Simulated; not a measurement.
The gradient vanishes at this geometry of H2Si (point group C2v).

```xyz
3

Si     0.0041     0.7217     0.0254
H     -1.0948    -0.3548    -0.0079
H      1.0907    -0.3668    -0.0177
```
Charge 0, spin multiplicity 1.

**Question.** A frequency calculation with PBE/def2-TZVP, unrestricted follows. What does it show?

**Answer.** Minimum. Harmonic wavenumbers (cm⁻¹): 975, 1974, 1980. No other multiplicity that converged ends lower. At this point <S²> = 0.00.
